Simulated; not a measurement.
Species: SOF, net charge 0, doublet state. SMILES: O=[S]F
Geometry: optimised at B3LYP-D3(BJ)/def2-TZVP.

Wanted: enthalpy of formation at 298 K, in kcal/mol. Set-up: non-relativistic; valence correlation only; six Cartesian d functions in 6-31G* and its kin unless marked 5d; dispersion terms only where a functional's name holds one; UHF or UKS for open shells; spin-orbit terms left out. CBS marks a two-point X^-3 extrapolation of the correlation energy; Hartree-Fock from the larger set. Ab initio and DFT rows: single points at B3LYP-D3(BJ) geometries, with unscaled harmonic terms from B3LYP/6-31G* at its own minima, enthalpies of formation by atomisation with measured atoms.

```csv
species,coefficient,"E at PBE/6-31G*, Eh","E at wB97X-V/def2-TZVPD, Eh","H(298 K) - E, kcal/mol"
O=[S]F,+1,-572.84919,-573.19502,5.96
F atom,-1,-99.61359,-99.73522,-
O atom,-1,-74.97380,-75.06921,-
S atom,-1,-397.91041,-398.04881,-
```

The atoms take no thermal term, since their enthalpies of formation at 0 K are used: the result is the sum of coefficient times E, plus the molecule's thermal term, plus number times (enthalpy of formation minus H(298) - H(0)) over the atoms. Measured values of the atoms (G2/97 table in ASE), kcal/mol:

```tsv
atom	number	enthalpy of formation of the gas at 0 K	H(298) - H(0) of the element's standard state
F	1	18.47	1.05
O	1	58.99	1.04
S	1	65.66	1.05
```

Coupled cluster is a level with limits of its own, used here on species with T1 under 0.025 (0.045 for open shells) and stable references: CCSD(T)/CBS(cc-pV(T+d)Z,cc-pV(Q+d)Z). Value to compare with, CCSD(T)/CBS(cc-pV(T+d)Z,cc-pV(Q+d)Z): -65.1 kcal/mol. 1 Eh = 627.5095 kcal/mol.

Task: Compute it at each level from the table, and compare with CCSD(T)/CBS(cc-pV(T+d)Z,cc-pV(Q+d)Z).

Result: 
- PBE/6-31G*: the sum of coefficient times E is -0.35139 Eh, or -220.50 kcal/mol; the thermal terms add 5.96; the atoms' measured terms add 139.98. Result: -74.6 kcal/mol. Its difference against CCSD(T)/CBS(cc-pV(T+d)Z,cc-pV(Q+d)Z) is -9.5 kcal/mol.
- wB97X-V/def2-TZVPD: the sum of coefficient times E is -0.34178 Eh, or -214.47 kcal/mol; the thermal terms add 5.96; the atoms' measured terms add 139.98. Result: -68.5 kcal/mol. Its difference against CCSD(T)/CBS(cc-pV(T+d)Z,cc-pV(Q+d)Z) is -3.4 kcal/mol.
